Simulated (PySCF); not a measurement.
## Protonation sites of propionic acid

Molecule: propionic acid, `CCC(=O)O` (C3H6O2). Coordinates in Å; atoms count from 1 in this order:
```
C    -1.3997    0.2022    0.5877
C    -0.1261   -0.5681    0.3077
C     0.9826    0.2998   -0.2226
O     0.9188    1.4877   -0.4003
O     2.0905   -0.4096   -0.4843
H    -2.1805   -0.4632    0.9827
H    -1.2224    1.0029    1.3198
H    -1.7811    0.6791   -0.3266
H    -0.2843   -1.3797   -0.4223
H     0.2600   -1.0706    1.2109
H     2.7468    0.2226   -0.8152
```

Computed at ωB97X-D3(BJ)/def2-TZVP // PBE0-D3(BJ)/def2-SVP with PySCF (density fitting, grid level 2). Zero-point and thermal terms (298.15 K, 1 bar) come from unscaled PBE0-D3(BJ)/def2-SVP harmonic frequencies, with soft modes damped to free rotors in the entropy.

| site | product | PA / eV | GB / eV |
| --- | --- | --- | --- |
| O4 (carboxyl C=O oxygen) | `CCC(O)=[OH+]` | 8.44 | 8.11 |

PA is −ΔH and GB is −ΔG of B + H⁺ → BH⁺ in the gas phase. Sites whose products fell apart, merged with another or lost in a GFN2-xTB screen aren't listed.

In DMF the product from O4 is solvated 2.47 eV more strongly than the parent (electrostatics only).

In chloroform the product from O4 is solvated 2.00 eV more strongly than the parent (electrostatics only).

Measured values (NIST Chemistry WebBook, evaluated or the median of agreeing entries): proton affinity (−ΔH) 797 kJ/mol (computed 815, difference 17); gas-phase basicity (−ΔG) 766 kJ/mol (computed 783, difference 16).

Caveats: O5 is not listed: the run failed or kept an imaginary mode, or the ion rearranged or equalled another; a site not listed may be the best one.

Structures, frequencies and single points took 5.6 min of wall time on 1 thread of Arm Neoverse V1 (shared host), launched as `OMP_NUM_THREADS=1 python redox_run.py task.json out`.

Differences come from unrounded values, so a last digit can differ from that of the printed terms.
